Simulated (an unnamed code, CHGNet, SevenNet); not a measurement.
1T (CdI2-type) HfTe₂: volume per atom by level of theory

No measured value is used here.

Problem. Put these levels in order of the volume per atom that they give for 1T (CdI2-type) HfTe₂, smallest first: CHGNet 0.3.0 (CHGNet), PBE-D4 (unnamed code), SevenNet-l3i5 (SevenNet), rVV10 (unnamed code).

Solution. PBE-D4 (29.13 Å³/atom), rVV10 (31.34 Å³/atom), SevenNet-l3i5 (32.05 Å³/atom), CHGNet 0.3.0 (40.53 Å³/atom)

Density-functional levels without +SOC have no spin–orbit coupling. SevenNet-l3i5, CHGNet 0.3.0, rVV10, PBE-D4: the relaxation could not lower the start's symmetry, so the cell can be a saddle point above a distorted one. CHGNet 0.3.0: the cell moved over 20 % in volume from its start. The unnamed code's density-functional and Hartree–Fock values are scalar-relativistic unless marked +SOC, with PAW data made under PBE.

Machine-learned potentials (CHGNet 0.3.0, SevenNet-l3i5) are trained on DFT data, which may include these solids.
